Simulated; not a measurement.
Input file:

```yaml
crystal:
  periodic: [false, false, false]
  atoms:
    - {symbol: Ga, position_ang: [0.033299, 0.003156, 0.583361]}
    - {symbol: C, position_ang: [-0.131576, 0.587529, -1.261480]}
    - {symbol: N, position_ang: [-0.054955, -0.622692, -1.690681]}
    - {symbol: H, position_ang: [0.028153, 1.433757, -1.827059]}
basis:
  gaussian: {orbitals: cc-pVDZ}
magnetization: {spin_polarized: true, initial_magnetization: 3}
correlation: {method: bccd, electrons: outside_noble_gas, diis_vectors: 4}
accuracy: high
```

```sh
$ dft run in.yaml --threads 1 --pin off --events-out ev --progress --plain --max-ram 2393MiB
```

Log:

```
1311 factors; integrals over basis functions are off by at most 4.4e-9 eV
mean field evaluation 1: about -54852.3365 eV, gradient 2.2e1 eV
mean field evaluation 2: about -54852.4644 eV, gradient 2.2e1 eV
mean field evaluation 4: about -54856.5520 eV, gradient 3.5e0 eV
mean field evaluation 8: about -54857.4197 eV, gradient 2.2e0 eV
mean field evaluation 16: about -54857.9459 eV, gradient 1.0e-4 eV
mean field evaluation 32: about -54857.9405 eV, gradient 3.8e-1 eV
mean field evaluation 64: about -54857.9459 eV, gradient 1.1e-6 eV
mean field evaluation 96: about -54857.2507 eV, gradient 2.6e0 eV
mean field evaluation 128: about -54857.2036 eV, gradient 1.4e-2 eV
mean field evaluation 160: about -54856.3138 eV, gradient 4.0e-2 eV
...
mean field -54857.94592665 eV, -2015.9923287531 hartree, gradient 6.2e-8 eV, S^2 3.996794; 9 other end points of the search recorded, 0 dependent functions left out
determinant -54857.94592665 eV, -2015.9923287531 hartree, with singles and doubles -54866.36440311 eV, -2016.3017020568 hartree
determinant -54857.20359012 eV, -2015.9650483889 hartree, with singles and doubles -54865.53648529 eV, -2016.2712766382 hartree
determinant -54856.31667542 eV, -2015.9324548747 hartree, with singles and doubles -54864.21227073 eV, -2016.2226126507 hartree
determinant -54856.28830035 eV, -2015.9314121101 hartree, with singles and doubles -54864.52543960 eV, -2016.2341213944 hartree
16 core orbitals not correlated, not the lowest: weight in the atoms' cores, before any rotation towards them, 0.532 or more for the frozen orbitals, at most 0.483 for the correlated occupied ones
reference -54857.94592665 eV, -2015.9923287531 hartree; 8, 5 occupied and 36, 39 virtual orbitals, 1311 factors
second order -7.32893669 eV of doubles, -0.00000000 eV of singles
...
cycle  32  -8.38193664 eV  change   -2.5e-8 eV  update   4.9e-8
cycle  33  -8.38193621 eV  change    4.3e-7 eV  update   1.5e-7
cycle  34  -8.38193626 eV  change   -5.3e-8 eV  update   6.6e-8
cycle  35  -8.38193625 eV  change    1.6e-8 eV  update   4.2e-8
cycle  36  -8.38193625 eV  change   -4.1e-9 eV  update   2.6e-8
cycle  37  -8.38193627 eV  change   -1.7e-8 eV  update   1.5e-8
cycle  38  -8.38193627 eV  change   -1.0e-9 eV  update   7.8e-9
cycle  39  -8.38193627 eV  change   -5.1e-9 eV  update   4.4e-9
cycle  40  -8.38193627 eV  change   9.3e-10 eV  update   2.3e-9
cycle  41  -8.38193627 eV  change  -5.8e-10 eV  update   1.4e-9
Total energy: -54866.32786292 eV, -2016.3003592296 hartree
```

The singles that turn the determinant into the Brueckner one have T1 = 0.063.

Ran on 1 thread of Arm Neoverse V1, shared host: 30 s wall, 0.31 GiB peak host memory.
